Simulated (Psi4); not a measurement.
# A workflow on H3O+ (oxonium), part 2 of 2

Psi4 1.11. The steps go on from the part before.

### 5 The excited states at TDA-B3LYP/def2-SVP (density fitting, save jk yes) (run 4)

input.in reads:

```
memory 1600 MB

molecule {
  1 1
  O      0.182253    -0.056797    -0.052837
  H      0.219604     0.925205     0.015541
  H     -0.412811    -0.370381    -0.772535
  H      0.006742    -0.496579     0.810989
}

set basis def2-SVP
set save_jk true

from psi4.driver.procrouting.response.scf_response import tdscf_excitations
E, wfn = energy('b3lyp', return_wfn=True)
states = tdscf_excitations(wfn, states=6, tda=True)
```

Command:

```
$ psi4 -i input.in -o input.out -n 1
```

input.out:

```text
Psi4 1.11 release

   => Loading Basis Set <=

    Name: DEF2-SVP
    Role: ORBITAL
    Keyword: BASIS

         ---------------------------------------------------------
                                   SCF
                              RKS Reference
                        1 Threads,   1525 MiB Core
         ---------------------------------------------------------

  ==> Geometry <==

    Molecular point group: c1
    Full point group: C1

    Geometry (in Angstrom), charge = 1, multiplicity = 1:

       Center              X                  Y                   Z               Mass
    ------------   -----------------  -----------------  -----------------  -----------------
         O            0.038855103532    -0.012115909260    -0.011261146159    15.994914619570
         H            0.076206103532     0.969886090740     0.057116853841     1.007825032230
         H           -0.556208896468    -0.325699909260    -0.730959146159     1.007825032230
         H           -0.136655896468    -0.451897909260     0.852564853841     1.007825032230

  Running in c1 symmetry.

  Rotational constants: A =     10.94842  B =     10.94819  C =      6.19618 [cm^-1]
  Rotational constants: A = 328225.50381  B = 328218.33544  C = 185756.86162 [MHz]
  Nuclear repulsion =   13.858704697520301

  Charge       = 1
  Multiplicity = 1
  Electrons    = 10
  Nalpha       = 5
  Nbeta        = 5

  ==> Algorithm <==

  SCF Algorithm Type is DF.
  DIIS enabled.
  MOM disabled.
  Fractional occupation disabled.
  Guess Type is SAD.
  Energy threshold   = 1.00e-06
  Density threshold  = 1.00e-06
  Integral threshold = 1.00e-12

  ==> Primary Basis <==

  Basis Set: DEF2-SVP
    Blend: DEF2-SVP
    Number of shells: 15
    Number of basis functions: 29
    Number of Cartesian functions: 30
    Spherical Harmonics?: true
    Max angular momentum: 2

  ==> DFT Potential <==

   => LibXC <=

    Version 7.1.2

   => Composite Functional: B3LYP <=

    B3LYP Hyb-GGA Exchange-Correlation Functional

    Deriv               =              1
    GGA                 =           TRUE
    Meta                =          FALSE

    Exchange Hybrid     =           TRUE
    MP2 Hybrid          =          FALSE

   => Exchange Functionals <=

    0.0800   Slater exchange
    0.7200         Becke 88

   => Exact (HF) Exchange <=

    0.2000               HF

   => Correlation Functionals <=

    0.1900   Vosko, Wilk & Nusair (VWN5_RPA)
    0.8100   Lee, Yang & Parr

   => LibXC Density Thresholds  <==

    XC_HYB_GGA_XC_B3LYP:  1.00E-15

   => Molecular Quadrature <=

    Radial Scheme          =       TREUTLER
    Pruning Scheme         =           NONE
    Nuclear Scheme         =       TREUTLER

    Blocking Scheme        =         OCTREE
    BS radius alpha        =              1
    Pruning alpha          =              1
    Radial Points          =             75
    Spherical Points       =            302
    Total Points           =          88063
    Total Blocks           =            711
    Max Points             =            256
    Max Functions          =             29
    Weights Tolerance      =       1.00E-15

   => Loading Basis Set <=

    Name: (DEF2-SVP AUX)
    Role: JKFIT
    Keyword: DF_BASIS_SCF

  ==> Integral Setup <==

  DFHelper Memory: AOs need 0.001 GiB; user supplied 1.045 GiB.
  SCF_SUBTYPE=INCORE selected. In-core MEM_DF algorithm will be used.
  Using in-core AOs.

  ==> MemDFJK: Density-Fitted J/K Matrices <==

    J tasked:                   Yes
    K tasked:                   Yes
    wK tasked:                   No
    Memory [MiB]:              1069
    Algorithm:                 Core
    Schwarz Cutoff:           1E-12
    Mask sparsity (%):       0.0000
    Fitting Condition:        1E-10

   => Auxiliary Basis Set <=

  Basis Set: (DEF2-SVP AUX)
    Blend: DEF2-UNIVERSAL-JKFIT
    Number of shells: 43
    Number of basis functions: 131
    Number of Cartesian functions: 153
    Spherical Harmonics?: true
    Max angular momentum: 4

  Cached 100.0% of DFT collocation blocks in 0.073 [GiB].

  Minimum eigenvalue in the overlap matrix is 3.4805488754E-02.
  Reciprocal condition number of the overlap matrix is 7.9284216528E-03.
    Using symmetric orthogonalization.

  ==> Pre-Iterations <==

  SCF Guess: Superposition of Atomic Densities via on-the-fly atomic UHF (no occupation information).

   -------------------------
    Irrep   Nso     Nmo
   -------------------------
     A         29      29
   -------------------------
    Total      29      29
   -------------------------

  ==> Iterations <==

                           Total Energy        Delta E     RMS |[F,P]|

   @DF-RKS iter SAD:   -76.79268408123102   -7.67927e+01   0.00000e+00
   @DF-RKS iter   1:   -76.58170665806941    2.10977e-01   1.45881e-02 DIIS/ADIIS
   @DF-RKS iter   2:   -76.53562453400093    4.60821e-02   1.91162e-02 DIIS/ADIIS
   @DF-RKS iter   3:   -76.64348161670306   -1.07857e-01   3.04437e-04 DIIS/ADIIS
   @DF-RKS iter   4:   -76.64350584571649   -2.42290e-05   7.56329e-05 DIIS
   @DF-RKS iter   5:   -76.64350732830367   -1.48259e-06   9.64355e-06 DIIS
   @DF-RKS iter   6:   -76.64350735505036   -2.67467e-08   6.78077e-08 DIIS
  Energy and wave function converged.

  ==> Post-Iterations <==

   Electrons on quadrature grid:
      Ntotal   =    9.9999994312 ; deviation = -5.688e-07

    Orbital Energies [Eh]
    ---------------------

    Doubly Occupied:

       1A    -19.574060     2A     -1.433715     3A     -0.937449
       4A     -0.937444     5A     -0.740132

    Virtual:

       6A     -0.268906     7A     -0.173260     8A     -0.173258
       9A      0.210303    10A      0.210312    11A      0.261847
      12A      0.522748    13A      0.603578    14A      0.603579
      15A      0.791842    16A      0.902823    17A      0.902833
      18A      1.229895    19A      1.480728    20A      1.536987
      21A      1.536991    22A      1.848087    23A      1.848100
      24A      2.002147    25A      2.750477    26A      2.750487
      27A      3.005782    28A      3.299901    29A      3.299917

    Final Occupation by Irrep:
              A
    DOCC [     5 ]
    NA   [     5 ]
    NB   [     5 ]

  @DF-RKS Final Energy:   -76.64350735505036

   => Energetics <=

    Nuclear Repulsion Energy =             13.8587046975203005
    One-Electron Energy =                -128.3038771040400547
    Two-Electron Energy =                  45.4030577552544017
    DFT Exchange-Correlation Energy =      -7.6013927037850104
    Empirical Dispersion Energy =           0.0000000000000000
    VV10 Nonlocal Energy =                  0.0000000000000000
    Total Energy =                        -76.6435073550503745

Computation Completed

Properties will be evaluated at   0.000000,   0.000000,   0.000000 [a0]

Properties computed using the SCF density matrix

 Multipole Moments:

 ------------------------------------------------------------------------------------
     Multipole            Electronic (a.u.)      Nuclear  (a.u.)        Total (a.u.)
 ------------------------------------------------------------------------------------

 L = 1.  Multiply by 2.5417464519 to convert [e a0] to [Debye]
 Dipole X            :         -0.0140360           -0.5779120           -0.5919480
 Dipole Y            :          0.0043802            0.1802062            0.1845863
 Dipole Z            :          0.0040654            0.1674928            0.1715582
 Magnitude           :                                                    0.6433559

 ------------------------------------------------------------------------------------

	total time  =          1 seconds =       0.02 minutes

******************************************************************************************
**********                               WARNING                                **********
**********       The names of excited state variables changed between 1.5       **********
**********     and 1.6. For a quick solution, remove the symmetry specifier     **********
**********   from the variable name. For full details, see 'Notes on Psivars'   **********
**********                        in the documentation.                         **********
******************************************************************************************

         ---------------------------------------------------------
                         TDSCF excitation energies
         ---------------------------------------------------------

  ==> Options <==

     Residual threshold  : 1.0000e-04
     Initial guess       : denominators
     Reference           : RHF
     Solver type         : TDA (Davidson)

  ==> Requested Excitations <==

      6 singlet states with A symmetry

  ==> Seeking the lowest 6 singlet states with A symmetry

                         Generalized Davidson Solver

  ==> Options <==

    Max number of iterations        = 60
    Eigenvector tolerance           = 1.0000e-04
    Max number of expansion vectors = 1200

  => Iterations <=
                           Max[D[value]]     Max[|R|]   # vectors
  DavidsonSolver iter   1:   6.91391e-01  7.35423e-02     24
  DavidsonSolver iter   2:   2.17516e-03  2.42971e-03     30
  DavidsonSolver iter   3:   3.33331e-06  8.15332e-05     36      Converged

******************************************************************************************
**********                               WARNING                                **********
**********  Length-gauge rotatory strengths are **NOT** gauge-origin invariant  **********
******************************************************************************************

                                    Excitation Energy         Total Energy        Oscillator Strength             Rotatory Strength
     #   Sym: GS->ES (Trans)        au              eV              au          au (length)    au (velocity)    au (length)    au (velocity)
    ---- -------------------- --------------- --------------- --------------- --------------- --------------- --------------- ---------------
     1        A->A (1 A)       0.41646         11.33237       -76.22705        0.0275          0.0844          0.0000          0.0000
     2        A->A (1 A)       0.49782         13.54638       -76.14569        0.0156          0.0047          0.0000          0.0000
     3        A->A (1 A)       0.49782         13.54645       -76.14568        0.0156          0.0047         -0.0000         -0.0000
     4        A->A (1 A)       0.61879         16.83811       -76.02472        0.1982          0.1839         -0.0000         -0.0000
     5        A->A (1 A)       0.61879         16.83826       -76.02471        0.1982          0.1839          0.0000          0.0000
     6        A->A (1 A)       0.69077         18.79668       -75.95274        0.0000          0.0000         -0.0000         -0.0000

Contributing excitations
Only contributions with abs(coeff) > 1.00e-01 will be printed:

Excited State    1 (1 A):   0.41646 au   109.41 nm f = 0.0275
  Sums of squares: Xssq =  1.000000e+00
      5a  ->   6a    -0.997752 (99.551%)

Excited State    2 (1 A):   0.49782 au   91.53 nm f = 0.0156
  Sums of squares: Xssq =  1.000000e+00
      5a  ->   7a     0.997661 (99.533%)

Excited State    3 (1 A):   0.49782 au   91.53 nm f = 0.0156
  Sums of squares: Xssq =  1.000000e+00
      5a  ->   8a     0.997662 (99.533%)

Excited State    4 (1 A):   0.61879 au   73.63 nm f = 0.1982
  Sums of squares: Xssq =  1.000000e+00
      4a  ->   6a    -0.994468 (98.897%)

Excited State    5 (1 A):   0.61879 au   73.63 nm f = 0.1982
  Sums of squares: Xssq =  1.000000e+00
      3a  ->   6a     0.994468 (98.897%)

Excited State    6 (1 A):   0.69077 au   65.96 nm f = 0.0000
  Sums of squares: Xssq =  1.000000e+00
      3a  ->   7a    -0.705687 (49.799%)
      4a  ->   8a     0.705811 (49.817%)

******************************************************************************************
**********                               WARNING                                **********
**********       The names of excited state variables changed between 1.5       **********
**********     and 1.6. For a quick solution, remove the symmetry specifier     **********
**********   from the variable name. For full details, see 'Notes on Psivars'   **********
**********                        in the documentation.                         **********
******************************************************************************************

    Psi4 run time: 0:00:03.96
```

Wall time 5.4 s (1 thread of AMD EPYC 7B13 (Zen 3), shared host); peak memory 0.28 GiB.

The roots found:

```tsv
excited state	energy (eV)	strength	label
1	11.332	0.0275	A 1
2	13.546	0.0156	A 1
3	13.546	0.0156	A 1
4	16.838	0.1982	A 1
5	16.838	0.1982	A 1
6	18.797	0.0000	A 1
```

### 6 Results

The summary covers parts 1 to 2.

| quantity | value |
| --- | --- |
| run 1, B3LYP/def2-SVP: total energy at the end | -76.64351 Eh |
| run 1, B3LYP/def2-SVP: HOMO energy | -20.14 eV |
| run 1, B3LYP/def2-SVP: LUMO energy | -7.32 eV |
| run 1, B3LYP/def2-SVP: HOMO–LUMO gap | 12.82 eV |
| run 2, B3LYP/def2-SVP: lowest harmonic wavenumber | 744 cm⁻¹ |
| run 2, B3LYP/def2-SVP: highest harmonic wavenumber | 3665 cm⁻¹ |
| run 2, B3LYP/def2-SVP: zero-point energy | 88.8 kJ/mol |
| run 2, B3LYP/def2-SVP: ideal-gas entropy at 400 K (symmetry number 3 as used) | 49.0 cal/(mol K) |
| run 3, MP2/def2-TZVPP: total energy | -76.59802 Eh |
| run 3, MP2/def2-TZVPP: HOMO energy (Hartree–Fock orbitals) | -25.82 eV |
| run 3, MP2/def2-TZVPP: LUMO energy (Hartree–Fock orbitals) | -4.13 eV |
| run 3, MP2/def2-TZVPP: HOMO–LUMO gap (Hartree–Fock orbitals) | 21.68 eV |
| run 3, MP2/def2-TZVPP: correlation energy (1 core orbital frozen) | -255.7 mEh |
| run 4, TDA-B3LYP/def2-SVP: ground-state or mean-field energy | -76.64351 Eh |
| run 4, TDA-B3LYP/def2-SVP: HOMO energy (B3LYP Kohn–Sham orbitals) | -20.14 eV |
| run 4, TDA-B3LYP/def2-SVP: LUMO energy (B3LYP Kohn–Sham orbitals) | -7.32 eV |
| run 4, TDA-B3LYP/def2-SVP: HOMO–LUMO gap (B3LYP Kohn–Sham orbitals) | 12.82 eV |
| run 4, TDA-B3LYP/def2-SVP: lowest excitation energy | 11.33 eV |

In words: The optimisation (run 1, B3LYP/def2-SVP) took 3 steps and changed the energy by -0.003 eV. All 6 modes (run 2, B3LYP/def2-SVP) are real, so the shape is a minimum at this level. The brightest of the 6 transitions from the ground state lies at 16.84 eV (74 nm, f = 0.396, degenerate roots summed); the lowest, at 11.33 eV, has f = 0.027. The basis has no diffuse functions, so Rydberg states are missing or pushed up, and the true lowest state may lie lower.
